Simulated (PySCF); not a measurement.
Theory: core-valence-separated Tamm–Dancoff BHandHLYP/aug-pcX-1 (pcseg-1 on H) in PySCF, non-relativistic, gas phase, PBE0-D3(BJ)/def2-SVP geometry. The energies are unshifted.

Main lines of an unknown, eV (oscillator strength): C K: 285.8 (0.016), 285.9 (0.027), 286.0 (0.015), 286.2 (0.037), 286.2 (0.028); F K: 685.7 (0.017), 686.5 (0.015), 686.9 (0.003), 687.0 (0.008). Listed: the first five lines at most of each edge with a tenth or more of its strongest line's intensity; roots within 0.03 eV on the same or equivalent atoms are summed. Only the lowest roots were sought, and the top ones are left out.

Question: Which candidate gives them?
A. `F[C@@H]1C[C@@H]2C[C@@H]21`
B. `C=C=C(C)CF`
C. `C/C=C1\C[C@H]1F`

Answer: A. 

- `F[C@@H]1C[C@@H]2C[C@@H]21`: C K: 285.8 (0.016), 285.9 (0.027), 286.0 (0.015), 286.2 (0.037), 286.2 (0.028); F K: 685.7 (0.017), 686.5 (0.015), 686.9 (0.003), 687.0 (0.008). First C line listed at 285.8 eV, hole on the four-membered-ring carbon; first F line listed at 685.7 eV, hole on the alkyl fluorine.
- `C=C=C(C)CF`: C K: 283.0 (0.066), 283.2 (0.056), 283.3 (0.063), 283.5 (0.059), 285.5 (0.009); F K: 685.0 (0.027), 686.5 (0.006), 688.0 (0.005). First C line listed at 283.0 eV, hole on the central carbon of cumulated double bonds; first F line listed at 685.0 eV, hole on the alkyl fluorine.
- `C/C=C1\C[C@H]1F`: C K: 282.8 (0.062), 282.9 (0.054), 285.3 (0.006), 285.6 (0.007), 286.1 (0.011); F K: 684.9 (0.025), 686.7 (0.006), 687.3 (0.003), 688.0 (0.004). First C line listed at 282.8 eV, hole on the alkene CH carbon (1s→π*); first F line listed at 684.9 eV, hole on the alkyl fluorine.

One conformer each; other structures than these candidates weren't tested.

Cost: 3 timed runs behind this (inputs of 13 atoms) took 14 to 50 s of wall time each, on one thread of Intel Xeon 6975P-C (where recorded). Some hosts were shared with other jobs.
